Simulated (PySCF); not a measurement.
Geometries of 2 isomers of C4H8O, from PySCF 2.14.0, PBE0-D3(BJ)/def2-SVP geometry optimisation, gas phase. One conformer each, no zero-point energy, no frequencies.

Question: Which is lower in electronic energy at this level?
A.
```xyz
13
angstrom
C      2.196    0.010   -0.413
C      1.440    0.705    0.446
O      0.115    0.634    0.631
C     -0.612   -0.274   -0.164
C     -2.069   -0.180    0.215
H      1.794   -0.736   -1.100
H      3.270    0.193   -0.434
H      1.878    1.447    1.121
H     -0.461   -0.033   -1.233
H     -0.225   -1.298   -0.005
H     -2.666   -0.882   -0.385
H     -2.210   -0.423    1.278
H     -2.450    0.837    0.042
```
B.
```xyz
13
angstrom
C     -1.821   -0.125    0.840
C     -0.446   -0.555    0.374
C      0.490    0.606    0.101
C      1.896    0.252   -0.322
O      0.129    1.753    0.213
H     -2.464   -0.995    1.036
H     -1.755    0.472    1.762
H     -2.311    0.507    0.085
H     -0.503   -1.155   -0.552
H      0.044   -1.219    1.108
H      2.390   -0.351    0.456
H      1.880   -0.359   -1.238
H      2.471    1.169   -0.500
```

Answer: B. That is `CCC(C)=O` (2-butanone), 24.3 kcal/mol below the other.

| SMILES | atoms numbered as above | E (Eh) | relative (kcal/mol) | relative (kJ/mol) | dipole (D) |
| --- | --- | --- | --- | --- | --- |
| CCC(C)=O | [CH3:1][CH2:2][C:3]([CH3:4])=[O:5] | -232.03282 | 0.0 | 0.0 | 2.73 |
| C=COCC | [CH2:1]=[CH:2][O:3][CH2:4][CH3:5] | -231.99417 | 24.3 | 101.5 | 0.97 |

As drawn, the lower has a C=O bond, which the higher lacks; the higher has a C=C bond outside aromatic rings, which the lower lacks.

Timing: of two timed runs behind this (PBE0-D3(BJ)/def2-SVP geometry optimisation; inputs of 13 atoms), the shorter needed 23 s of wall time and the longer 30 s, on one thread (processor not recorded).
